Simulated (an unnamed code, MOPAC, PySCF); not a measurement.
Noncovalent pair: NH3 (SMILES N) (first 4 atoms) with C2H4 (SMILES C=C); geometry from B3LYP-D3(BJ)/def2-TZVP, rigid monomers moved along the line of their centres of mass till N1···H10 is 3.49 Å.
(charge 0, multiplicity 1):
```xyz
10

N      0.1230    -0.0871    -0.1661
H      0.3289     0.7078    -0.7604
H      0.7236    -0.8490    -0.4598
H     -0.8335    -0.3655    -0.3544
C     -0.4736    -0.2699     5.1405
C      0.3206     0.4635     4.3731
H     -1.1645    -0.9892     4.7159
H     -0.4693    -0.1853     6.2211
H      1.0088     1.1807     4.8070
H      0.3137     0.3753     3.2918
```

Monomers are frozen at their geometry in the pair; levels with a basis set take the counterpoise correction. Rows marked so take none.

Rows in 3-21G carry no dispersion term and start afresh at each structure. The state that AM1 reach isn't checked.

The values were computed with the unnamed code (Gaussian orbitals); MOPAC for AM1 (differences of heats of formation); PySCF for 3-21G rows, the dispersion terms. Values without a source in brackets are computed.

Problem. One of these levels gives -0.62 kcal/mol for the interaction energy. Which one is it?
A) r2SCAN-D3(BJ)/def2-TZVPPD
B) HF/3-21G (no counterpoise)
C) AM1

Solution. A, r2SCAN-D3(BJ)/def2-TZVPPD. The others give -0.16 (AM1), -1.11 (HF/3-21G (no counterpoise))

The unnamed code is an electronic-structure program.
